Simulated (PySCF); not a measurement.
C3H6N (charge +1).
Atom-mapped SMILES: `[CH:1]#[C:2][CH2:3][NH3+:4]` (hydrogens: H5 on C1; H6, H7 on C3; H8, H9, H10 on N4)

Geometry (PBE0-D3(BJ)/def2-SVP, Å), atoms numbered from 1 in this order:
```xyz
10
C3H6N angstrom
C      2.227    0.457    0.087
C      1.137   -0.061    0.142
C     -0.168   -0.683    0.207
N     -1.230    0.294   -0.236
H      3.204    0.914    0.041
H     -0.426   -0.998    1.230
H     -0.242   -1.561   -0.452
H     -2.173   -0.118   -0.206
H     -1.053    0.615   -1.199
H     -1.229    1.133    0.361
```

Method: MP2 and CCSD/aug-cc-pVDZ in PySCF, restricted Hartree–Fock reference, 4 core orbitals frozen, non-relativistic, gas phase, PBE0-D3(BJ)/def2-SVP geometry.

E(HF) = -171.26461 Eh.

How large is the problem?

146 basis functions and 30 electrons; 4 orbitals frozen, which leaves o = 11 correlated occupied and v = 131 virtual orbitals. That is o·v = 1441 singles and o·v(o·v + 1)/2 = 1038961 distinct closed-shell doubles amplitudes before symmetry; the costliest CCSD step grows as o²v⁴ = 3.6 × 10^10.

What are the MP2 and CCSD correlation energies?

MP2 -0.5810 Eh and CCSD -0.6175 Eh, which gives totals of -171.84565 and -171.88207 Eh. That is 0.764 eV for each correlated electron at CCSD (1621 kJ/mol in all, 0.359 % of the total energy); MP2 gives 94.1 % of the CCSD value.

What is the T1 diagnostic?

0.0099, below the customary warning level of 0.02. It is the norm of the spatial-orbital singles amplitudes over the root of the number of correlated electrons, so the norm is 0.046.

Connected triples and the basis-set limit are missing.

Cost: the PySCF run behind this (10 atoms in its input) took 3 min (wall time) on one thread of Arm Neoverse V1, with a peak memory of 2.5 GiB. The host was shared with other jobs.
